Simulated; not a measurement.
in.yaml

```yaml
crystal:
  periodic: [false, false, false]
  atoms:
    - {symbol: B, position_ang: [0.000000, 0.000000, -2.891599]}
    - {symbol: Be, position_ang: [0.000000, 0.000000, -0.849201]}
    - {symbol: H, position_ang: [0.000000, 0.000000, 3.740799]}
basis:
  gaussian: {orbitals: cc-pVDZ}
magnetization: {spin_polarized: true, initial_magnetization: 0}
correlation: {method: ccsdt_q, electrons: outside_noble_gas}
```

```sh
$ dft run in.yaml --threads 1 --pin off --events-out ev --progress --plain --max-ram 2393MiB
```

Output:

```
560 factors; integrals over basis functions are off by at most 1.6e-7 eV
mean field evaluation 1: about -1069.7908 eV, gradient 1.2e1 eV
mean field evaluation 2: about -1069.7945 eV, gradient 1.2e1 eV
mean field evaluation 4: about -1072.0051 eV, gradient 6.8e0 eV
mean field evaluation 8: about -1074.3127 eV, gradient 1.7e-1 eV
mean field evaluation 16: about -1074.4425 eV, gradient 8.5e-1 eV
mean field evaluation 32: about -1078.3898 eV, gradient 2.2e-6 eV
mean field evaluation 64: about -1071.9902 eV, gradient 6.8e0 eV
mean field evaluation 96: about -1078.2264 eV, gradient 5.6e-6 eV
mean field evaluation 128: about -1078.5590 eV, gradient 7.6e-1 eV
mean field evaluation 160: about -1077.4165 eV, gradient 7.1e-1 eV
...
mean field -1078.57129370 eV, -39.6367639617 hartree, gradient 4.6e-6 eV, S^2 1.890083; 18 other end points of the search recorded, 0 dependent functions left out
determinant -1078.57129370 eV, -39.6367639617 hartree, with singles and doubles -1080.79028636 eV, -39.7183104378 hartree
determinant -1078.38977798 eV, -39.6300933819 hartree, with singles and doubles -1080.65304189 eV, -39.7132667966 hartree
determinant -1078.22637735 eV, -39.6240885194 hartree, with singles and doubles -1080.66634970 eV, -39.7137558495 hartree
determinant -1077.87488292 eV, -39.6111713374 hartree, with singles and doubles -1080.62760337 eV, -39.7123319483 hartree
determinant -1077.64991460 eV, -39.6029039040 hartree, with singles and doubles -1079.78594488 eV, -39.6814015690 hartree
determinant -1077.55599702 eV, -39.5994524968 hartree, with singles and doubles -1080.78399876 eV, -39.7180793729 hartree
determinant -1076.72708218 eV, -39.5689904384 hartree, with singles and doubles -1079.02851279 eV, -39.6535664533 hartree
determinant -1075.72901048 eV, -39.5323119799 hartree, with singles and doubles -1078.49542279 eV, -39.6339757571 hartree
determinant -1074.31035719 eV, -39.4801774329 hartree, with singles and doubles -1079.54274085 eV, -39.6724639857 hartree
determinant -1078.57129370 eV, -39.6367639617 hartree, with singles and doubles -1080.86721085 eV, -39.7211373607 hartree
determinant -1078.38977798 eV, -39.6300933819 hartree, with singles and doubles -1080.72943471 eV, -39.7160741808 hartree
determinant -1078.22637735 eV, -39.6240885194 hartree, with singles and doubles -1080.76260311 eV, -39.7172930972 hartree
determinant -1077.87488292 eV, -39.6111713374 hartree, with singles and doubles -1080.62761279 eV, -39.7123322944 hartree
determinant -1077.55599702 eV, -39.5994524968 hartree, with singles and doubles -1080.86181783 eV, -39.7209391708 hartree
2 core orbitals not correlated: weight in the atoms' cores, before any rotation towards them, 1.000 or more for the frozen orbitals, at most 0.000 for the correlated occupied ones
reference -1078.57129370 eV, -39.6367639617 hartree; 3, 3 occupied and 28, 28 virtual orbitals, 560 factors
second order -1.45189173 eV of doubles, -0.00000000 eV of singles
...
cycle  50  -2.57856405 eV  change    4.5e-7 eV  update   2.2e-6
cycle  51  -2.57856467 eV  change   -6.2e-7 eV  update   2.2e-6
cycle  52  -2.57856561 eV  change   -9.5e-7 eV  update   6.0e-7
cycle  53  -2.57856810 eV  change   -2.5e-6 eV  update   1.9e-6
cycle  54  -2.57856865 eV  change   -5.5e-7 eV  update   6.4e-7
cycle  55  -2.57856838 eV  change    2.7e-7 eV  update   2.8e-7
cycle  56  -2.57856904 eV  change   -6.5e-7 eV  update   4.1e-7
cycle   1  -2.57856925 eV  update   4.0e-7
cycle   2  -2.57856930 eV  change   -4.4e-8 eV  update   2.6e-7
cycle   3  -2.57856940 eV  change   -9.8e-8 eV  update   4.9e-7
perturbative correction -0.02092681 eV, -0.0007690462 hartree
Total energy: -1081.17078991 eV, -39.7322936854 hartree
```

The determinant's ⟨S²⟩ is 1.89 against 0.00 for a pure state. The T1 diagnostic is 0.140.

For the same geometry and basis full CI lies 2.9 meV higher. By full CI's occupations no single determinant describes the state well. RHF is unstable: UHF (⟨S²⟩ = 1.89) lies 4.26 eV below the lowest RHF solution. Higher spins weren't run at this geometry and may lie near or lower.

Ran on 1 thread of Arm Neoverse V2, shared host: 16 s wall, 0.19 GiB peak host memory.
